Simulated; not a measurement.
Zinc-blende MgS (metastable phase), treated with rVV10 (PAW).

Run with plane-wave cutoff 500 eV, scalar-relativistic PAW data made under PBE.

Computed at the level's own relaxed cell.

### Question
Estimate the equilibrium volume per atom and lattice constant a that the calculation returns.

### Answer

* **equilibrium volume per atom**: 22.95 Å³/atom
* **lattice constant a**: 5.684 Å

Static lattice: no zero-point or thermal effects.
